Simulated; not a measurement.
Program: an electronic-structure code.

The input (input.yaml):

```yaml
crystal:
  periodic: [false, false, false]
  atoms:
    - { symbol: Al, position_ang: [-0.685952, -0.010389, -0.269815] }
    - { symbol: C, position_ang: [0.278546, 0.765896, 1.260604] }
    - { symbol: "N", position_ang: [0.203884, -1.015952, -1.452323] }
    - { symbol: H, position_ang: [1.20083, -1.245244, -1.419907] }
    - { symbol: H, position_ang: [-2.24829, 0.177052, -0.566543] }
    - { symbol: H, position_ang: [0.827127, -0.014146, 1.832416] }
    - { symbol: H, position_ang: [1.038694, 1.503083, 0.920793] }
    - { symbol: H, position_ang: [-0.394998, 1.288831, 1.971064] }
    - { symbol: H, position_ang: [-0.219741, -1.449131, -2.276288] }
magnetization:
  spin_polarized: true
basis:
  gaussian: { orbitals: def2-SVP }
hamiltonian:
  xc: pbe
neb:
  order_check: false
  images: 7
  f_tol: 0.5
  max_iterations: 8
  final_atoms:
    - { symbol: Al, position_ang: [-2.02960362, -0.68762841, -1.74581041] }
    - { symbol: C, position_ang: [1.08897999, 0.64160578, 1.35553082] }
    - { symbol: "N", position_ang: [-0.40367906, -0.98297871, -1.6479814] }
    - { symbol: H, position_ang: [0.71202567, 0.14045112, 0.44174552] }
    - { symbol: H, position_ang: [-3.47039495, -0.14615706, -1.41042759] }
    - { symbol: H, position_ang: [1.54633779, -0.10551085, 2.03155316] }
    - { symbol: H, position_ang: [1.84654244, 1.40046658, 1.0824834] }
    - { symbol: H, position_ang: [0.24954551, 1.13833763, 1.87896169] }
    - { symbol: H, position_ang: [0.46034622, -1.39858608, -1.98605419] }
  initial_path:
    images:
      - { positions_ang: [[-0.685952, -0.010389, -0.269815], [0.278546, 0.765896, 1.260604], [0.203884, -1.015952, -1.452323], [1.20083, -1.245244, -1.419907], [-2.24829, 0.177052, -0.566543], [0.827127, -0.014146, 1.832416], [1.038694, 1.503083, 0.920793], [-0.394998, 1.288831, 1.971064], [-0.219741, -1.449131, -2.276288]] }
      - { positions_ang: [[-0.79913004, -0.03905984, -0.35211736], [0.32744997, 0.69426546, 1.17338168], [0.19138787, -0.99753759, -1.42775231], [1.04388116, -1.01285107, -1.12479593], [-2.33090504, 0.23435391, -0.51055872], [0.87033074, -0.07094058, 1.75892841], [1.07633737, 1.43757693, 0.84024443], [-0.34987869, 1.21512074, 1.87553281], [-0.02937334, -1.46092796, -2.23286201]] }
      - { positions_ang: [[-0.91230809, -0.06773068, -0.43441973], [0.37635393, 0.62263492, 1.08615935], [0.17889173, -0.97912318, -1.40318162], [0.88693232, -0.78045813, -0.82968485], [-2.41352008, 0.29165581, -0.45457444], [0.91353447, -0.12773517, 1.68544081], [1.11398075, 1.37207087, 0.75969587], [-0.30475937, 1.14141048, 1.78000162], [0.16099433, -1.47272492, -2.18943601]] }
      - { positions_ang: [[-1.02548613, -0.09640152, -0.51672209], [0.4252579, 0.55100439, 0.99893703], [0.1663956, -0.96070877, -1.37861093], [0.72998349, -0.5480652, -0.53457378], [-2.49613511, 0.34895772, -0.39859016], [0.95673821, -0.18452975, 1.61195322], [1.15162412, 1.3065648, 0.6791473], [-0.25964006, 1.06770022, 1.68447043], [0.35136199, -1.48452188, -2.14601002]] }
      - { positions_ang: [[-1.13866418, -0.12507236, -0.59902446], [0.47416186, 0.47937385, 0.91171471], [0.15389946, -0.94229437, -1.35404024], [0.57303465, -0.31567227, -0.2394627], [-2.57875015, 0.40625962, -0.34260588], [0.99994195, -0.24132434, 1.53846562], [1.18926749, 1.24105873, 0.59859874], [-0.21452074, 0.99398996, 1.58893924], [0.54172965, -1.49631884, -2.10258403]] }
      - { positions_ang: [[-1.36139904, -0.26571137, -0.88572095], [0.6278664, 0.51993183, 1.02266874], [0.01450483, -0.95246545, -1.42752553], [0.6077824, -0.20164142, -0.06916065], [-2.80166135, 0.26815545, -0.60956131], [1.13654091, -0.20737097, 1.66173751], [1.35358623, 1.28091069, 0.7195699], [-0.09850418, 1.03007688, 1.66144485], [0.52138379, -1.47188565, -2.07345157]] }
      - { positions_ang: [[-1.5841339, -0.40635038, -1.17241744], [0.78157093, 0.56048981, 1.13362276], [-0.1248898, -0.96263654, -1.50101082], [0.64253016, -0.08761057, 0.10114141], [-3.02457255, 0.13005128, -0.87651673], [1.27313987, -0.17341759, 1.78500939], [1.51790497, 1.32076266, 0.84054107], [0.01751238, 1.0661638, 1.73395047], [0.50103793, -1.44745246, -2.04431911]] }
      - { positions_ang: [[-1.80686876, -0.5469894, -1.45911393], [0.93527546, 0.6010478, 1.24457679], [-0.26428443, -0.97280763, -1.57449611], [0.67727791, 0.02642027, 0.27144346], [-3.24748375, -0.00805289, -1.14347216], [1.40973883, -0.13946422, 1.90828128], [1.6822237, 1.36061462, 0.96151224], [0.13352895, 1.10225071, 1.80645608], [0.48069208, -1.42301927, -2.01518665]] }
      - { positions_ang: [[-2.02960362, -0.68762841, -1.74581041], [1.08897999, 0.64160578, 1.35553082], [-0.40367906, -0.98297871, -1.6479814], [0.71202567, 0.14045112, 0.44174552], [-3.47039495, -0.14615706, -1.41042759], [1.54633779, -0.10551085, 2.03155316], [1.84654244, 1.40046658, 1.0824834], [0.24954551, 1.13833763, 1.87896169], [0.46034622, -1.39858608, -1.98605419]] }
  spring: -5.0
```

Launched with:

```bash
$ dft run input.yaml --threads 2 --pin off --max-ram 3072MiB --backend cpu --events-out ev --progress --plain --runs-dir out
```

Q: What does the program answer?

A: The program refused the input.

```
Error: invalid value for `neb.spring`: must be finite and > 0; got -5 eV/Å²
```

Time and hardware: the PBE/def2-SVP path search behind this (9 atoms in its input) lasted 0.02 s of wall time on 2 threads of Arm Neoverse V2. The host was shared, and the program was a development build.
